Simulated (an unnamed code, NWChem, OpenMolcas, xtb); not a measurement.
**Redistribution: C2H3N + C4H10S → C2H2S + C4H11N**

Species: C2H3N `C#CN`, singlet; C4H10S (1-butanethiol) `CCCCS`, singlet; C2H2S `C#CS`, singlet; C4H11N (butylamine) `CCCCN`, singlet. The partners trade NH2 for SH; both sit on C, so the bond types are kept.

Shapes, held fixed at every level: PBE0-D4/def2-TZVP. Flexible molecules stand in one conformer, not always the lowest. Programs: unnamed code, NWChem 7.3.0, OpenMolcas 26.06, xtb 6.7.1. A level may come from different programs for different species; with the same settings they agree closely. Electronic energies: no zero-point or thermal term.

```tsv
level	kind	ΔE (kJ/mol)	less CCSD(T)/CBS estimate
GFN2-xTB	semi-empirical	+34.9	+23.4
HF/def2-SVP	Hartree–Fock	+22.4	+10.9
PBE-D4/def2-TZVPP	GGA	+16.4	+4.9
PBE0-D4/def2-TZVPP	global hybrid	+18.3	+6.8
wB97M-V/def2-TZVPP	range-separated hybrid	+15.3	+3.8
wB97X-V/def2-TZVPP	range-separated hybrid	+16.1	+4.6
B2PLYP/def2-TZVPP	double hybrid	+14.0	+2.5
CCSD/def2-TZVPP	coupled cluster or CI	+10.8	-0.7
CCSD(T)/CBS estimate	coupled cluster or CI	+11.5	0.0
```

The highest level, CCSD(T)/CBS estimate, gives ΔE = +11.5 kJ/mol; the levels span +10.8 to +34.9. The column of differences is taken from that level and isn't an error. No measured value is set beside it here. The CBS estimate extrapolates MP2 from def2-TZVPP and def2-QZVPP and adds CCSD(T) − MP2 in the triple-zeta set, cores frozen.

Hardware: 1 to 4 threads of various AMD EPYC, Arm Neoverse and Intel Xeon processors (where recorded). Some hosts were shared, and the unnamed code was a development build.
